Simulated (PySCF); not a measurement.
# CH3O, SMILES `C[O+]` (charge 1, multiplicity 3)

These are B3LYP-D3(BJ)/def2-TZVP (PySCF) values and carry that method's errors.

| Property | Value |
|---|---|
| highest occupied spin orbital | -18.63 eV |
| total energy | -114.7156 Ha |
| cost | roughly 22 core-seconds |

Bonds (Å): C1–O2 1.293, C1–H3 1.129, C1–H4 1.129, C1–H5 1.129. Bond angles (°): O2–C1–H3 109.9, O2–C1–H4 109.9, O2–C1–H5 109.9, H3–C1–H4 109.0, H3–C1–H5 109.0, H4–C1–H5 109.0.
Charge +1, spin multiplicity 3.
